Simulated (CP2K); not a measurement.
# LiO (lithium oxide): UBLYP-D3(BJ)/DZVP-MOLOPT-SR-GTH (core potential)

What is the energy change on altering one bond length of LiO (lithium oxide) at UBLYP-D3(BJ)/DZVP-MOLOPT-SR-GTH (core potential)? 

The results are computed with CP2K 2026.2.

**1. Starting point**

The species is LiO (2 atoms), meant as a doublet with charge 0. As SMILES, `[Li][O]`. The shape is that of a PBE0-D4/def2-TZVP optimisation.

Bond lengths: Li1–O2 1.681 Å.

**2. A single-point energy at UBLYP-D3(BJ)/DZVP-MOLOPT-SR-GTH (core potential)**

calc.inp reads:

```
&GLOBAL
    PROJECT_NAME calc
    RUN_TYPE ENERGY
    PRINT_LEVEL MEDIUM
&END GLOBAL

&FORCE_EVAL
    METHOD QUICKSTEP
    &DFT
        BASIS_SET_FILE_NAME BASIS_MOLOPT
        POTENTIAL_FILE_NAME GTH_POTENTIALS
        CHARGE 0
        MULTIPLICITY 2
        UKS T
        &QS
            METHOD GPW
            EPS_DEFAULT 1.0E-10
        &END QS
        &MGRID
            CUTOFF 400
            REL_CUTOFF 50
            NGRIDS 4
        &END MGRID
        ! no periodic images
        &POISSON
            PERIODIC NONE
            POISSON_SOLVER MULTIPOLE
        &END POISSON
        &SCF
            SCF_GUESS ATOMIC
            EPS_SCF 1.0E-06
            MAX_SCF 40
            &OT ON
                MINIMIZER CG
                PRECONDITIONER FULL_ALL
            &END OT
            &OUTER_SCF
                EPS_SCF 1.0E-06
                MAX_SCF 5
            &END OUTER_SCF
        &END SCF
        &XC
            &XC_FUNCTIONAL BLYP
            &END XC_FUNCTIONAL
            &VDW_POTENTIAL
                POTENTIAL_TYPE PAIR_POTENTIAL
                &PAIR_POTENTIAL
                    TYPE DFTD3(BJ)
                    PARAMETER_FILE_NAME dftd3.dat
                    REFERENCE_FUNCTIONAL BLYP
                    R_CUTOFF 15
                &END PAIR_POTENTIAL
            &END VDW_POTENTIAL
        &END XC
        &PRINT
            &MOMENTS
                PERIODIC F
                REFERENCE COM
                MAX_MOMENT 1
            &END MOMENTS
            &MO_CUBES
                NLUMO 3
                NHOMO -1
                WRITE_CUBE F
            &END MO_CUBES
            &HIRSHFELD OFF
            &END HIRSHFELD
        &END PRINT
    &END DFT
    &SUBSYS
        ! box in angstrom
        &CELL
            ABC [angstrom] 9.4 9.4 11.1
            PERIODIC NONE
        &END CELL
        &COORD
            UNIT bohr
            Li     0.0000000     0.0000000    -0.1085459
            O      0.0000000     0.0000000     3.0674790
        &END COORD
        &TOPOLOGY
            &CENTER_COORDINATES
            &END CENTER_COORDINATES
        &END TOPOLOGY
        &KIND Li
            BASIS_SET DZVP-MOLOPT-SR-GTH-q3
            POTENTIAL GTH-BLYP-q3
        &END KIND
        &KIND O
            BASIS_SET DZVP-MOLOPT-SR-GTH-q6
            POTENTIAL GTH-BLYP-q6
        &END KIND
    &END SUBSYS
&END FORCE_EVAL
```

Run with:

```console
$ OMP_NUM_THREADS=1 cp2k.psmp -i calc.inp > calc.out 2>&1
```

The log of the run:

```text
CP2K| version string:                                       CP2K version 2026.2
[...]
 GLOBAL| Method name                                                        CP2K
[...]
 GLOBAL| Run type                                                         ENERGY
[...]
 DFT| Spin unrestricted (spin-polarized) Kohn-Sham calculation               UKS
 DFT| Multiplicity                                                             2
[...]
 DFT| Charge                                                                   0
[...]
 FUNCTIONAL| BECKE88:
 FUNCTIONAL| LYP:
[...]
 QS| Method:                                                                 GPW
[...]
 QS| Density cutoff [a.u.]:                                                200.0
[...]
 QS| Relative density cutoff [a.u.]:                                        25.0
[...]
                             - Atoms:                                          2
[...]
                             - Spherical basis functions:                     19
[...]
 Number of electrons:                                                          5
[...]
     1 OT CG       0.15E+00    1.4     0.15401956       -22.6196011131 -2.26E+01
[...]
    27 OT CG       0.84E+00    1.5     0.00000090       -23.4183203574 -9.74E-11
  *** SCF run converged in    27 steps ***
[...]
  Overlap energy of the core charge distribution:               0.00000000006679
  Self energy of the core charge distribution:                -48.06680111146085
  Core Hamiltonian energy:                                     12.08258251151153
  Hartree energy:                                              17.90240814398656
  Exchange-correlation energy:                                 -5.33572709674522
  Dispersion energy:                                           -0.00078280473221
  Total energy:                                               -23.41832035737340
[...]
                     Mulliken Population Analysis
 #  Atom  Element  Kind  Atomic population (alpha,beta) Net charge  Spin moment
       1     Li       1         1.183989     1.184120     0.631890    -0.000131
       2     O        2         3.816011     2.815880    -0.631890     1.000131
 # Total charge and spin        5.000000     4.000000    -0.000000     1.000000
[...]
  Dipole moment [Debye]
    X=  0.3350492E-04 Y= -0.7456066E-05 Z= -0.6031550E+01  Total=      6.0315500
[...]
 HOMO - LUMO gap [eV] :    1.011496
 ENERGY| Total FORCE_EVAL ( QS ) energy [hartree]            -23.418320357373396
[...]
```

Run time: 4.1 min. Hardware: 1 thread of Arm Neoverse V2, shared host; peak memory 1.1 GiB.

**3. The distorted shape, same level**

molecule.xyz reads:

```xyz
2

Li     0.000000     0.000000    -1.401960
O      0.000000     0.000000     1.623240
```

calc.inp reads:

```
&FORCE_EVAL
    METHOD QUICKSTEP
    &DFT
        BASIS_SET_FILE_NAME BASIS_MOLOPT
        POTENTIAL_FILE_NAME GTH_POTENTIALS
        CHARGE 0
        MULTIPLICITY 2
        UKS T
        &QS
            METHOD GPW
            EPS_DEFAULT 1.0E-10
        &END
        &MGRID
            CUTOFF 400
            REL_CUTOFF 50
            NGRIDS 4
        &END
        &POISSON
            PERIODIC NONE
            POISSON_SOLVER MULTIPOLE
        &END
        &SCF
            SCF_GUESS ATOMIC
            EPS_SCF 1.0E-06
            MAX_SCF 50
            &OT ON
                MINIMIZER CG
                PRECONDITIONER FULL_SINGLE_INVERSE
            &END
            &OUTER_SCF
                EPS_SCF 1.0E-06
                MAX_SCF 8
            &END
        &END
        &XC
            &XC_FUNCTIONAL BLYP
            &END
            &VDW_POTENTIAL
                POTENTIAL_TYPE PAIR_POTENTIAL
                &PAIR_POTENTIAL
                    TYPE DFTD3(BJ)
                    PARAMETER_FILE_NAME dftd3.dat
                    REFERENCE_FUNCTIONAL BLYP
                    R_CUTOFF 15
                &END
            &END
        &END
        &PRINT
            &MOMENTS
                PERIODIC F
                REFERENCE COM
                MAX_MOMENT 1
            &END
            &MO_CUBES
                NLUMO 3
                NHOMO -1
                WRITE_CUBE F
            &END
            &HIRSHFELD OFF
            &END
        &END
    &END
    &SUBSYS
        &CELL
            ABC [angstrom] 9.4 9.4 12.4
            PERIODIC NONE
        &END
        &TOPOLOGY
            COORD_FILE_NAME molecule.xyz
            COORD_FILE_FORMAT XYZ
            &CENTER_COORDINATES
            &END
        &END
        &KIND Li
            BASIS_SET DZVP-MOLOPT-SR-GTH-q3
            POTENTIAL GTH-BLYP-q3
        &END
        &KIND O
            BASIS_SET DZVP-MOLOPT-SR-GTH-q6
            POTENTIAL GTH-BLYP-q6
        &END
    &END
&END

&GLOBAL
    PROJECT_NAME calc
    RUN_TYPE ENERGY
    PRINT_LEVEL MEDIUM
&END
```

Run with:

```console
$ OMP_NUM_THREADS=1 cp2k.psmp -i calc.inp -o calc.out
```

The log of the run:

```text
CP2K| version string:                                       CP2K version 2026.2
[...]
 GLOBAL| Method name                                                        CP2K
[...]
 GLOBAL| Run type                                                         ENERGY
[...]
 DFT| Spin unrestricted (spin-polarized) Kohn-Sham calculation               UKS
 DFT| Multiplicity                                                             2
[...]
 DFT| Charge                                                                   0
[...]
 FUNCTIONAL| BECKE88:
 FUNCTIONAL| LYP:
[...]
 QS| Method:                                                                 GPW
[...]
 QS| Density cutoff [a.u.]:                                                200.0
[...]
 QS| Relative density cutoff [a.u.]:                                        25.0
[...]
                             - Atoms:                                          2
[...]
                             - Spherical basis functions:                     19
[...]
 Number of electrons:                                                          5
[...]
     1 OT CG       0.80E-01    1.7     0.34786736       -22.4776239211 -2.25E+01
[...]
    24 OT CG       0.61E-01    1.9     0.00000074       -23.3460353204 -5.38E-12
  *** SCF run converged in    24 steps ***
[...]
  Overlap energy of the core charge distribution:               0.00000000000000
  Self energy of the core charge distribution:                -48.06680111146085
  Core Hamiltonian energy:                                     11.83283979055732
  Hartree energy:                                              18.11071228267349
  Exchange-correlation energy:                                 -5.22102587021521
  Dispersion energy:                                           -0.00176041194281
  Total energy:                                               -23.34603532038806
[...]
                     Mulliken Population Analysis
 #  Atom  Element  Kind  Atomic population (alpha,beta) Net charge  Spin moment
       1     Li       1         1.056348     1.479748     0.463904    -0.423399
       2     O        2         3.943652     2.520252    -0.463904     1.423399
 # Total charge and spin        5.000000     4.000000    -0.000000     1.000000
[...]
  Dipole moment [Debye]
    X=  0.1072616E-05 Y=  0.4403567E-04 Z= -0.7247742E+01  Total=      7.2477425
[...]
 HOMO - LUMO gap [eV] :    0.541056
 ENERGY| Total FORCE_EVAL ( QS ) energy [hartree]            -23.346035320388062
[...]
```

Run time: 8.3 min. Hardware: 1 thread of Arm Neoverse V2, shared host; peak memory 1.1 GiB.

**4. Outcome**

Level: UBLYP-D3(BJ)/DZVP-MOLOPT-SR-GTH (core potential).

```
                                                          quantity         value
                                         first shape: total energy  -23.41832 Eh
                                        first shape: dipole moment        6.03 D
                   first shape: HOMO energy (highest over α and β)      -3.90 eV
                    first shape: LUMO energy (lowest over α and β)      -2.89 eV
                                    first shape: dispersion energy  -2.06 kJ/mol
                                                 first shape: ⟨S²⟩         0.753
                                     distorted shape: total energy  -23.34604 Eh
                                    distorted shape: dipole moment        7.25 D
               distorted shape: HOMO energy (highest over α and β)      -3.39 eV
                distorted shape: LUMO energy (lowest over α and β)      -2.85 eV
                                distorted shape: dispersion energy  -4.62 kJ/mol
                                             distorted shape: ⟨S²⟩         1.049
energy change with the Li1–O2 bond stretched from 1.681 to 3.025 Å      1.967 eV
```

What this shows: With the Li1–O2 bond stretched from 1.681 to 3.025 Å the energy rises by 1.97 eV (45 kcal/mol). The first shape isn't relaxed at this level, so the change isn't measured from a minimum. ⟨S²⟩ (distorted shape) is 1.05 where a pure doublet has 0.75: the reference is spin-contaminated.
